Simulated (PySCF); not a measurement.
## Unknown compound

An unknown has the formula C₃H₅N. Its calculated NMR data are:

¹H NMR (500 MHz, computed): δ 8.45 (t, J = 1.3 Hz, 1H), 4.18 (m, 2H), 3.17 (m, 2H).

¹³C{¹H} NMR (computed): δ 191.3 (CH), 59.7 (CH2), 39.0 (CH2).

One averaged value for each set of equivalent atoms, a single conformation, non-relativistic Hamiltonian, in vacuum. Couplings computed with B3LYP/pcJ-1; coordinates at the GFN2-xTB level; NMR shieldings at PBE0/pcSseg-1/GIAO; PySCF.

Scale: ¹H, ¹³C vs TMS (reference shieldings calculated alike).

**Question.** Which candidate is it?
A. C1=NCC1
B. C=CN=C
C. CCC#N
D. C#CCN

**Answer.** A. 

- Rings plus π bonds: 2 (1 ring in the answer).
- 3 carbon signals for 3 carbons: no two carbons are equivalent.
- Carbon types of the structure: 1 × CH, 2 × CH2, which accounts for all hydrogens.
- δC 191.3: C=N carbon.
- δC 59.7: sp3 CH2 bonded to N; the inductive effect lowers its shielding.
- δC 39.0: sp3 CH2 in a ring; saturated and bonded to C and H only.
- δH 8.45: hydrogen on a C=N carbon.
- δH 4.18: hydrogen on an sp3 CH2 bonded to N; its carbon carries N, which withdraws density.

The others: C#CCN would give 2 signals for carbon-bound and other non-exchanging H, not 3; C=CN=C would give 5 signals for carbon-bound and other non-exchanging H, not 3; CCC#N would give 2 signals for carbon-bound and other non-exchanging H, not 3.

Multiplet labels drop couplings under 1 Hz and merge nearly equal ones. Couplings among chemically equivalent protons are left out too, so labels in AA′BB′ or AA′XX′ sets are apparent multiplicities. Unscaled 3J(H,H) at this level run about 10 % above measured values. Shifts are as computed. Against solution values, carbons near 30 ppm lie about +3 ppm off and those near 130 ppm about +5 ppm. Of 1211 compounds with measured shifts, 218 miss one by over three times the rms of a fit or turn the order of signals round; such compounds aren't used in these exercises. Vicinal couplings across rotatable single bonds and in flexible rings belong to the one computed conformer; a conformer average would change them.

Wall time of the runs with 9 atoms in the input: PBE0/pcSseg-1 NMR shielding (4 runs), 4.9 to 14 s each; B3LYP/pcJ-1 indirect spin-spin coupling, 14 s. They ran on one thread (processor not recorded). This isn't a like-for-like benchmark.
